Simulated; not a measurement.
Job for the program: R-CAM-B3LYP/def2-TZVPPD on H2O (SMILES O) with ghost functions. Files ending in .json are basis or fitting sets from the Basis Set Exchange.

Input:
```yaml
crystal:
  periodic: [false, false, false]
  atoms:
    - {symbol: O, position_ang: [0.06629290, 0.37067383, -0.00444938]}
    - {symbol: H, position_ang: [0.92963070, 0.60299616, -0.36283647]}
    - {symbol: H, position_ang: [-0.20267787, -0.42895236, -0.46928015]}
basis:
  gaussian:
    orbitals: def2-TZVPPD.json
    ghost_atoms:
      - {symbol: S, position_ang: [0.01292978, 0.05389253, 3.47088444]}
      - {symbol: H, position_ang: [-0.01119700, 0.22813572, 2.13372366]}
      - {symbol: H, position_ang: [-0.89804455, 1.01664524, 3.68249979]}
hamiltonian:
  xc: {name: CAM-B3LYP}
scf: {lower_state_search: off}
```

Output:

```
WARN dft: RAYON_NUM_THREADS=1 ignored (pool sized by the plan → 1); use --threads N
Functional definition: CAM-B3LYP
these checks for a lower state are left out or cut short: stability, starts, cluster_reference, orbital_swaps, neighbouring_geometries, increment
integrals: 0.06 GiB planned
721 factors; their error is unknown
integrals: 0.10 GiB planned
227 factors; integrals over basis functions are off by at most 3.9e-5 eV
mean field: 0.51 GiB planned
mean field evaluation 1: about -2076.2736 eV, gradient 4.9e1 eV
mean field evaluation 2: about -2072.8796 eV, gradient 6.7e1 eV
mean field evaluation 4: about -2080.0719 eV, gradient 2.4e-1 eV
mean field evaluation 8: about -2080.0749 eV, gradient 2.3e-1 eV
mean field -2080.07491847 eV, -76.4413433284 hartree, gradient 4.3e-6 eV, S^2 0.000000; 0 other end points of the search recorded, 0 dependent functions left out
reference -2080.07501079 eV, -76.4413467209 hartree; 5, 5 occupied and 154, 154 virtual orbitals, 721 factors
Total energy: -2080.07501079 eV, -76.4413467209 hartree
Checks for a lower state left out: stability, starts, cluster_reference, orbital_swaps, neighbouring_geometries, increment
```

The run converged.

Cost: about 1.8 core-seconds (a rough figure).
